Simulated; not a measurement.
**C4H9NO: which of these isomers lies lowest?**

2 of its isomers, all singlets with charge 0: A = dimethylacetamide `CC(=O)N(C)C`; B = isobutyramide `CC(C)C(N)=O`.

Shapes, held fixed at every level: PBE0-D4/def2-TZVP. Flexible molecules stand in one conformer, not always the lowest. Programs: an electronic-structure code.

Enthalpies at 298 K in kJ/mol, with harmonic thermal terms from PBE0-D4/def2-TZVP. Measured gas-phase heats of formation: A CRC Handbook of Chemistry and Physics; B CRC Handbook of Chemistry and Physics.

| level | kind | B − A |
| --- | --- | --- |
| HF/def2-SVP | Hartree–Fock | -47.8 |
| HF/def2-TZVPP | Hartree–Fock | -56.2 |
| r2SCAN-D4/def2-TZVPP | meta-GGA | -51.0 |
| r2SCAN0-D4/def2-TZVPP | global hybrid | -53.4 |
| wB97X-V/def2-TZVPP | range-separated hybrid | -51.5 |
| MP2/def2-SVP | perturbation theory | -53.0 |
| CCSD(T)/def2-SVP | coupled cluster or CI | -48.5 |
| CCSD(T)/CBS estimate | coupled cluster or CI | -55.6 |
| measured | experiment | -54.6 |

Experiment puts B lowest of these. All levels agree on that. A flexible isomer may stand in a higher conformer, which biases the errors below by several kJ/mol. Absolute errors: CCSD(T)/CBS estimate 1.0; r2SCAN0-D4/def2-TZVPP 1.2; HF/def2-TZVPP 1.6; MP2/def2-SVP 1.6; wB97X-V/def2-TZVPP 3.1; r2SCAN-D4/def2-TZVPP 3.6; CCSD(T)/def2-SVP 6.1; HF/def2-SVP 6.8 kJ/mol. The CBS estimate extrapolates MP2 from def2-TZVPP and def2-QZVPP and adds CCSD(T) − MP2 in the triple-zeta set, cores frozen.

Run times: 14 timed runs behind this (inputs of 15 atoms) took 2.4 s to 5.4 min of wall time each (median 8.5 s), on one NVIDIA H100 GPU, with 2 threads of AMD EPYC 7R13. Among them: r2SCAN0-D4/def2-TZVPP single point (2 runs), 2.4 to 7 s each; PBE0-D4/def2-TZVP vibrational analysis (2 runs), 82 s to 5.4 min each. Each time covers all that its run computed. The hosts and some GPUs were shared, and the program was a development build.
